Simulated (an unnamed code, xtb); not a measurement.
Pulling on the S1–H2 bond in H2S (SMILES S) (multiplicity 1 held, fragments rigid). Energies count from the point at 1.343 Å.
Geometry at that point (charge 0, multiplicity 1):
```
atom    x (Å)    y (Å)   z (Å)
----  -------  -------  ------
S     -0.0004   0.1031  0.0000
H     -0.9673  -0.8283  0.0000
H      0.9732  -0.8214  0.0000
```

R- and RO- levels are restricted; in cc, def2 and unpolarised 6-31G sets they are followed outwards from rest. U- levels take the lowest unrestricted solution at each point, which mixes spins at long bonds. Levels need not reach the same state.

Frozen-core correlation.

Run with the unnamed code with Gaussian orbitals; xtb for the GFN methods.  The GFN methods have no spin term and hold the electronic entropy of 300 K.

One of these levels gives 232.7 kJ/mol for the energy at R = 4.296 Å. Name it.
A) GFN2-xTB
B) U-HF/6-31G
C) R-SCS-MP2/6-31G
D) U-MP2/6-31G

B, U-HF/6-31G. The others give 412.5 (GFN2-xTB), 285.9 (U-MP2/6-31G), 319.3 (R-SCS-MP2/6-31G)

Doubts at one or more of the structures used: a spin-contaminated determinant (U-HF/6-31G, U-MP2/6-31G); a restricted determinant that unrestricted orbitals would lower (R-SCS-MP2/6-31G).
